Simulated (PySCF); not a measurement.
# PNH4 (SMILES N=[PH3]): PBE/STO-6G

What is the vertical singlet–triplet gap of PNH4 at PBE/STO-6G? The job is set up through a Python script.

The calculation is run with PySCF 2.14.0.

5 further runs of the same task are left out: 5 set aside as unsound or not needed.

### 1 The system as given

PNH4 has 6 atoms, charge 0, and is taken as a singlet. As SMILES, `N=[PH3]`. Geometry: relaxed at GFN2-xTB.

Bond lengths: N1–P2 1.541 Å, N1–H3 1.008 Å, P2–H4 1.400 Å, P2–H5 1.400 Å, P2–H6 1.376 Å. Angles: N1–P2–H4 122.7°, N1–P2–H5 122.7°, N1–P2–H6 107.3°, P2–N1–H3 115.5°, H4–P2–H5 97.9°, H4–P2–H6 101.3°, H5–P2–H6 101.2°.

### 2 The energy at PBE/STO-6G

File job.py:

```python
# N=[PH3]
from pyscf import gto, dft

molecule = gto.M(
    atom='''
N    0.614450  -0.712610   0.868100
P   -0.156770   0.225050  -0.081540
H    1.035260  -1.519270   0.433750
H   -1.299680  -0.179570  -0.781270
H    0.465280   0.930830  -1.118320
H   -0.658550   1.255570   0.679280
''',
    verbose=3,
    charge=0,
    max_memory=1860,
    basis='sto-6g',
    spin=0,
)

ks = dft.RKS(molecule)
ks.xc = 'pbe'
ks.conv_tol = 1e-10
ks.grids.level = 5
ks.kernel()
if not ks.converged:
    ks = ks.newton().run(ks.mo_coeff, ks.mo_occ)

e_tot = ks.e_tot
print('E = %.10f Eh' % e_tot)
```

Command:

```bash
$ OMP_NUM_THREADS=1 python job.py
```

The log of the run:

```text
converged SCF energy = -396.709348355564
E = -396.7093483556 Eh
```

Run time: 3.9 s. Hardware: 1 thread of Arm Neoverse V1, shared host; peak memory 0.19 GiB.

### 3 The triplet

File input.xyz:

```xyz
6

N      0.614450    -0.712610     0.868100
P     -0.156770     0.225050    -0.081540
H      1.035260    -1.519270     0.433750
H     -1.299680    -0.179570    -0.781270
H      0.465280     0.930830    -1.118320
H     -0.658550     1.255570     0.679280
```

File run.py:

```python
from pyscf import gto, dft

system = gto.M(
    atom='input.xyz',
    basis='sto-6g',
    max_memory=1860,
    spin=2,
    verbose=3,
)

myscf = dft.UKS(system, xc='pbe')
myscf.grids.level = 5
myscf.conv_tol = 1e-10
myscf.kernel()
if not myscf.converged:
    myscf = myscf.newton().run(myscf.mo_coeff, myscf.mo_occ)

e_tot = myscf.e_tot
print(f'total energy: {e_tot:.8f} hartree')
```

Command:

```bash
$ OMP_NUM_THREADS=1 python run.py
```

The log of the run:

```text
WARN: HOMO 0.136703968128434 >= LUMO -0.253945183609034

WARN: HOMO 0.227411280262606 >= LUMO 0.069925173562943

WARN: HOMO 0.211141210042818 >= LUMO -0.0468851213916719

WARN: HOMO 0.222077094133121 >= LUMO -0.0307018153088717

WARN: HOMO 0.216085763502594 >= LUMO -0.034661825934047

WARN: HOMO 0.216213371404011 >= LUMO -0.033412071016722

WARN: HOMO 0.216401239148609 >= LUMO -0.033241425548606

WARN: HOMO 0.216540153215755 >= LUMO -0.0331127060588287

WARN: HOMO 0.216458773788376 >= LUMO -0.0330385041577619

WARN: HOMO 0.216467706747325 >= LUMO -0.0330422398515918

WARN: HOMO 0.216467449423708 >= LUMO -0.0330411704376875

WARN: HOMO 0.216468219781481 >= LUMO -0.0330412313679392

WARN: HOMO 0.216468216261339 >= LUMO -0.0330411794043395

converged SCF energy = -396.458484120335  <S^2> = 2.0063842  2S+1 = 3.0042531
total energy: -396.45848412 hartree
```

It took 6 s on 1 thread of Arm Neoverse V1, shared host; peak memory 0.2 GiB.

### 4 Results

Level: PBE/STO-6G.

```
                                        quantity          value
                           singlet: total energy  -396.70935 Eh
                          singlet: dipole moment         2.82 D
                            singlet: HOMO energy       -0.97 eV
                            singlet: LUMO energy        5.71 eV
                          singlet: HOMO–LUMO gap        6.68 eV
                           triplet: total energy  -396.45848 Eh
                          triplet: dipole moment         0.75 D
                                   triplet: ⟨S²⟩          2.006
vertical energy of the triplet above the singlet       6.826 eV
```

At this shape the triplet lies 6.83 eV (659 kJ/mol) above the singlet. In a minimal basis such a difference can be off by several eV, whatever the method. Mulliken charges (singlet) run from -0.63 on N1 to +0.71 on P2; they depend strongly on the basis.
